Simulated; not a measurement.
Input file:

```yaml
crystal:
  periodic: [false, false, false]
  atoms:
    - {symbol: W, position_ang: [0.001378, 0.000873, 0.150498]}
    - {symbol: C, position_ang: [0.033437, -0.015269, -1.777335]}
    - {symbol: H, position_ang: [-1.065820, 0.044042, -1.560469]}
    - {symbol: H, position_ang: [0.229172, 0.901953, -2.329356]}
    - {symbol: H, position_ang: [0.186787, -0.923321, -2.380846]}
basis:
  gaussian: {orbitals: def2-SVP}
total_charge: 1
magnetization: {spin_polarized: false}
correlation: {method: ccsd_t, electrons: all}
```

```sh
$ dft run in.yaml --threads 1 --pin off --events-out ev --progress --plain --max-ram 2393MiB
```

Q: Roughly how long does this take on 1 thread of Arm Neoverse V1, shared host, and how much host memory?

A: 75 s wall and 0.2 GiB.

```
620 factors; integrals over basis functions are off by at most 1.2e-3 eV
mean field evaluation 1: about -2863.3817 eV, gradient 5.3e1 eV
mean field evaluation 2: about -2863.3887 eV, gradient 5.3e1 eV
mean field evaluation 4: about -2870.7085 eV, gradient 4.4e0 eV
mean field evaluation 8: about -2871.1620 eV, gradient 9.4e-1 eV
mean field evaluation 16: about -2871.5190 eV, gradient 2.3e0 eV
mean field evaluation 32: about -2871.7132 eV, gradient 4.5e-8 eV
mean field evaluation 64: about -2871.2448 eV, gradient 4.3e-2 eV
mean field evaluation 96: about -2871.5255 eV, gradient 1.0e1 eV
mean field evaluation 128: about -2871.1028 eV, gradient 8.1e0 eV
mean field evaluation 160: about -2871.7165 eV, gradient 8.9e-2 eV
...
mean field evaluation 704: about -2867.5969 eV, gradient 4.6e-1 eV
mean field evaluation 736: about -2865.8420 eV, gradient 1.7e1 eV
mean field evaluation 768: about -2867.3012 eV, gradient 1.1e1 eV
mean field evaluation 800: about -2870.2512 eV, gradient 2.0e-3 eV
mean field evaluation 832: about -2871.6832 eV, gradient 1.4e-3 eV
mean field evaluation 864: about -2869.0467 eV, gradient 1.5e0 eV
mean field evaluation 896: about -2870.1656 eV, gradient 3.0e0 eV
mean field evaluation 928: about -2867.9792 eV, gradient 2.0e0 eV
mean field -2871.71318482 eV, -105.5335130251 hartree, gradient 5.5e-8 eV, S^2 0.000000; 28 other end points of the search recorded, 0 dependent functions left out; unrestricted orbitals would lower it
mean field evaluation 960: about -2872.8245 eV, gradient 4.9e0 eV
determinant -2871.71318482 eV, -105.5335130251 hartree, with singles and doubles -2882.74161133 eV, -105.9388002239 hartree
determinant -2871.68316009 eV, -105.5324096366 hartree, with singles and doubles -2882.70980377 eV, -105.9376313177 hartree
determinant -2871.34674337 eV, -105.5200465501 hartree, with singles and doubles -2881.99583828 eV, -105.9113935698 hartree
determinant -2871.24495393 eV, -105.5163058573 hartree, with singles and doubles -2882.32777792 eV, -105.9235921267 hartree
determinant -2870.64304360 eV, -105.4941860607 hartree, with singles and doubles -2881.43130664 eV, -105.8906474149 hartree
determinant -2870.57858724 eV, -105.4918173330 hartree, with singles and doubles -2881.37282661 eV, -105.8884983131 hartree
determinant -2870.25117741 eV, -105.4797852437 hartree, with singles and doubles -2880.95141714 eV, -105.8730118011 hartree
determinant -2870.21670154 eV, -105.4785182787 hartree, with singles and doubles -2880.95725587 eV, -105.8732263701 hartree
determinant -2869.61346285 eV, -105.4563496657 hartree, with singles and doubles -2880.24732431 eV, -105.8471368667 hartree
determinant -2869.59604174 eV, -105.4557094518 hartree, with singles and doubles -2881.16125685 eV, -105.8807232681 hartree
determinant -2869.59476074 eV, -105.4556623761 hartree, with singles and doubles -2881.02182658 eV, -105.8755993001 hartree
determinant -2869.11525017 eV, -105.4380406875 hartree, with singles and doubles -2879.76436906 eV, -105.8293885885 hartree
determinant -2871.71318482 eV, -105.5335130251 hartree, with singles and doubles -2882.76322545 eV, -105.9395945282 hartree
determinant -2871.68316009 eV, -105.5324096366 hartree, with singles and doubles -2882.72755730 eV, -105.9382837478 hartree
determinant -2871.24495393 eV, -105.5163058573 hartree, with no singles and doubles
unrestricted determinant -2873.32599155 eV, -105.5927825791 hartree, S^2 1.9720
reference -2871.71318482 eV, -105.5335130251 hartree; 11, 11 occupied and 50, 50 virtual orbitals, 620 factors
second order -10.42736884 eV of doubles, -0.00000000 eV of singles
cycle   1  -11.05004111 eV  change   -4.8e-7 eV  update   9.0e-6
perturbative correction -0.49579985 eV, -0.0182203086 hartree
Total energy: -2883.25902578 eV, -105.9578148544 hartree
```

The T1 diagnostic is 0.048.
